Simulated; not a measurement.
## B (model structure, started from the trigonal Te type and relaxed to R-3m, No. 166, 3 atoms in the hexagonal cell): properties by level of theory

| level (code) | equilibrium lattice constant a (Å) | lattice parameter c (Å) |
|---|---|---|
| PBE | 2.379 | 3.904 |
| PBEsol | 2.364 | 3.902 |
| PBE-D3(BJ) | 2.354 | 3.886 |

The program's density-functional and Hartree–Fock values are scalar-relativistic unless marked +SOC, with PAW data made under PBE.

The computed numbers hold no vibrational or temperature effects.

A model structure was made by putting elements into a prototype or built by hand; here it ended as a hypothetical rhombohedral lattice with one atom in the primitive cell. It shares its space group with α-boron, but isn't that phase, which is built of B₁₂ icosahedra.

The program is an electronic-structure code.
